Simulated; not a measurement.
The input, for the program:

```yaml
crystal:
  periodic: [false, false, false]
  atoms:
    - {symbol: Br, position_ang: [0.000000, 0.000000, -1.543333]}
    - {symbol: H, position_ang: [0.000000, 0.000000, -0.071333]}
    - {symbol: S, position_ang: [0.000000, 0.000000, 1.614667]}
basis:
  gaussian: {orbitals: cc-pVDZ}
magnetization: {spin_polarized: true, initial_magnetization: 2}
correlation: {method: ccsdt, electrons: outside_noble_gas}
output: {forces: true}
```

```sh
$ dft run in.yaml --threads 1 --pin off --events-out ev --progress --plain --max-ram 2393MiB
```

Log:

```
930 factors; integrals over basis functions are off by at most 1.9e-7 eV
mean field evaluation 1: about -80828.7894 eV, gradient 8.6e0 eV
mean field evaluation 2: about -80828.7922 eV, gradient 8.6e0 eV
mean field evaluation 4: about -80829.6506 eV, gradient 1.4e0 eV
mean field evaluation 8: about -80829.6866 eV, gradient 3.3e-4 eV
mean field evaluation 16: about -80829.6456 eV, gradient 1.4e0 eV
mean field evaluation 32: about -80829.6602 eV, gradient 8.3e-3 eV
mean field evaluation 64: about -80829.6578 eV, gradient 3.1e-1 eV
mean field evaluation 96: about -80829.6605 eV, gradient 2.8e-4 eV
mean field evaluation 128: about -80826.9076 eV, gradient 5.0e0 eV
mean field evaluation 160: about -80827.4120 eV, gradient 1.6e0 eV
...
cycle  10  -7.05933841 eV  change    1.0e-4 eV  update   9.3e-5
cycle  11  -7.05934660 eV  change   -8.2e-6 eV  update   5.4e-5
cycle  12  -7.05937233 eV  change   -2.6e-5 eV  update   2.7e-5
cycle  13  -7.05938571 eV  change   -1.3e-5 eV  update   1.3e-5
cycle  14  -7.05939172 eV  change   -6.0e-6 eV  update   5.2e-6
cycle  15  -7.05939242 eV  change   -7.0e-7 eV  update   1.9e-6
cycle  16  -7.05939322 eV  change   -8.0e-7 eV  update   1.0e-6
cycle  17  -7.05939361 eV  change   -4.0e-7 eV  update   3.6e-7
cycle  18  -7.05939373 eV  change   -1.2e-7 eV  update   2.6e-7
cycle  19  -7.05939379 eV  change   -6.4e-8 eV  update   8.8e-8
the calculation of the forces begins
Total energy: -80836.74595586 eV, -2970.6956207634 hartree
Atom 0 at     0.000000     0.000000    -1.543333 Å, force     0.000000    -0.000000    -0.837242 eV/Å
Atom 1 at     0.000000     0.000000    -0.071333 Å, force     0.000000     0.000000    -0.335680 eV/Å
Atom 2 at     0.000000     0.000000     1.614667 Å, force     0.000000    -0.000000     1.172921 eV/Å
Dipole moment:     0.000000     0.000000     0.225647 e Å
```

Forces (eV/Å):
```
Br   0.000  0.000 -0.837
H    0.000  0.000 -0.336
S    0.000  0.000  1.173
```

Ran on 1 thread of Arm Neoverse V1, shared host: 1.8 min wall, 1.1 GiB peak host memory.
